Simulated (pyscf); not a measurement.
PySCF, gas phase, ωB97X-D3(BJ)/def2-SVP geometries.

Task: H₂O (SMILES O) + F–GaH₂ (SMILES [F][GaH2]) → HO–GaH–F (SMILES [OH][GaH][F]) + H₂ (SMILES [H][H])
Surface: singlet. Broken: H–O, Ga–H. Formed: Ga–O, H–H. Give ΔE‡ and ΔE from ωB97M-D3(BJ)/def2-TZVP, relative to the separated reactants.

Result: ΔE‡ = 15.8 kcal/mol, ΔE = -11.0 kcal/mol. Zero-point energy shifts the barrier by -0.1 kcal/mol. It is a four-centre exchange, with an imaginary mode of 1072i cm⁻¹. On the reactant side the descent ends in an adduct with a Ga–O, F–H contact (not fully relaxed), 3.5 kcal/mol under the separated species and 17.8 kcal/mol under the saddle at ωB97X-D3(BJ)/def2-TZVP. What is counted as formed (Ga–O) is already present as a longer contact in the reactant adduct; forming that adduct is a step of its own. At the saddle there is also a short Ga–H contact that neither side keeps. One saddle was located; it need not be the lowest between these sides. Elements up to Kr have no core potential and no relativistic terms here.
